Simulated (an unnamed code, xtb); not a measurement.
# Loss of C2H2: C3H2O → CO + C2H2

Species: C3H2O `O=c1cc1`, singlet; CO, singlet; C2H2 (acetylene) `C#C`, singlet. 

Shapes, held fixed at every level: PBE0-D4/def2-TZVP. Programs: unnamed code, xtb 6.7.1. The zero-point and thermal change to 298 K, harmonic and unscaled (PBE0-D4/def2-TZVP), is -9.1 kJ/mol.

```json
{"level": "GFN2-xTB", "kind": "semi-empirical", "ΔH(298 K) (kJ/mol)": "+160.1", "less CCSD(T)/CBS estimate": "+202.9"}
{"level": "HF/def2-TZVPP", "kind": "Hartree–Fock", "ΔH(298 K) (kJ/mol)": "-82.4", "less CCSD(T)/CBS estimate": "-39.6"}
{"level": "SPW92/def2-TZVPP", "kind": "LDA", "ΔH(298 K) (kJ/mol)": "+92.2", "less CCSD(T)/CBS estimate": "+135.0"}
{"level": "r2SCAN-D4/def2-TZVPP", "kind": "meta-GGA", "ΔH(298 K) (kJ/mol)": "+20.9", "less CCSD(T)/CBS estimate": "+63.7"}
{"level": "B3LYP-D4/def2-TZVPP", "kind": "global hybrid", "ΔH(298 K) (kJ/mol)": "-14.8", "less CCSD(T)/CBS estimate": "+28.0"}
{"level": "BHLYP-D4/def2-TZVPP", "kind": "global hybrid", "ΔH(298 K) (kJ/mol)": "-19.9", "less CCSD(T)/CBS estimate": "+22.9"}
{"level": "B2PLYP/def2-TZVPP", "kind": "double hybrid", "ΔH(298 K) (kJ/mol)": "-34.5", "less CCSD(T)/CBS estimate": "+8.3"}
{"level": "CCSD/def2-TZVPP", "kind": "coupled cluster or CI", "ΔH(298 K) (kJ/mol)": "-55.4", "less CCSD(T)/CBS estimate": "-12.6"}
{"level": "CCSD(T)/CBS estimate", "kind": "coupled cluster or CI", "ΔH(298 K) (kJ/mol)": "-42.8", "less CCSD(T)/CBS estimate": "0.0"}
```

The highest level, CCSD(T)/CBS estimate, gives ΔH(298 K) = -42.8 kJ/mol; the levels span -82.4 to +160.1. They disagree on the sign: 3 of 9 are positive. GFN2-xTB strays far from the other rows. The column of differences is taken from that level and isn't an error. No measured value is set beside it here. The CBS estimate extrapolates MP2 from def2-TZVPP and def2-QZVPP and adds CCSD(T) − MP2 in the triple-zeta set, cores frozen.

Timing: PBE0-D4/def2-TZVP vibrational analysis in the unnamed code (3 runs, 2 to 6 atoms), 2.5 to 19 s each on 2 to 4 threads. Each time covers all that its run computed. Some hosts were shared, so the times are rough. The unnamed code was a development build.
